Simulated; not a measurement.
## Redistribution: C3H6O + C3H7N → C3H7NO + C3H6

Species: C3H6O (propylene oxide) `CC1CO1`, singlet; C3H7N (cyclopropylamine) `NC1CC1`, singlet; C3H7NO `NCC1CO1`, singlet; C3H6 (cyclopropane) `C1CC1`, singlet. The partners trade H for NH2; both sit on C, so the bond types are kept.

Shapes, held fixed at every level: PBE0-D4/def2-TZVP. Flexible molecules stand in one conformer, not always the lowest. Programs: an electronic-structure code. Electronic energies: no zero-point or thermal term.

```tsv
level	kind	ΔE (kJ/mol)	less CCSD(T)/CBS estimate	core time (sum over the molecules)
HF/def2-TZVPP	Hartree–Fock	+12.6	-1.4	–
PBE0-D4/def2-TZVPP	global hybrid	+15.0	+1.0	61 s
wB97M-V/def2-TZVPP	range-separated hybrid	+14.9	+0.9	2.7 min
B2PLYP/def2-TZVPP	double hybrid	+14.1	+0.1	85 s
MP2/def2-TZVPP	perturbation theory	+14.5	+0.5	–
CCSD(T)/def2-TZVPP	coupled cluster or CI	+13.2	-0.8	23 min
CCSD(T)/CBS estimate	coupled cluster or CI	+14.0	0.0	29 min
```

The highest level, CCSD(T)/CBS estimate, gives ΔE = +14.0 kJ/mol; the levels span +12.6 to +15.0. The column of differences is taken from that level and isn't an error. No measured value is set beside it here. The CBS estimate extrapolates MP2 from def2-TZVPP and def2-QZVPP and adds CCSD(T) − MP2 in the triple-zeta set, cores frozen. Core time is wall time times threads, on shared x86 and Arm servers, and rough.

Timing: 19 of the runs behind this (inputs of 9 to 12 atoms) took 0.95 s to 3.2 min of wall time each (median 8.5 s), on 2 to 4 threads of AMD EPYC 9R45 or Arm Neoverse V2 (where recorded). Some hosts were shared with other jobs. The program was a development build.
